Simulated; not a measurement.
Program: an electronic-structure code. Geometries: PBE0-D4/def2-TZVP. ΔE: electronic, gas phase. CBS: MP2 limit from def2 TZ/QZ plus the TZ coupled-cluster correction, frozen cores. This one scheme is used for every species. DFT in def2-TZVPP. One conformer a species, not always the lowest.

`CCCNC` + CH₃NH₂ → `CNCNC` + `CC`  (substitution at a C–C bond)

Problem. Is it downhill or uphill in electronic energy at CCSD(T)/CBS, and by how much? (Estimate.)

Solution. The calculation gave: Uphill: ΔE = +12.5 kJ/mol.

Problem. What do these levels give: PBE-D4, PBE0-D4, PBE0, HF/def2-TZVPP, MP2/def2-TZVPP, MP2/CBS(def2)? (Estimate.)

Solution. The program gave: PBE-D4 7.4, PBE0-D4 8.8, PBE0 7.3, HF/def2-TZVPP 4.7, MP2/def2-TZVPP 11.8, MP2/CBS(def2) 13.9 kJ/mol.

Largest T1 diagnostic among the species: 0.009.

In def2-TZVPP, CCSD(T) changes the Hartree–Fock value by +5.6 kJ/mol (the triples alone add −0.0 kJ/mol) and MP2 changes it by +7.0 kJ/mol.

Wall-clock times of runs on species here: CCSD(T)/def2-TZVPP single point (4 runs), 6 s to 6.6 min each. They ran on 2 to 4 threads of Intel Xeon Platinum 8488C or Intel Xeon Platinum 8581C (where recorded). Some shared hosts; development build.
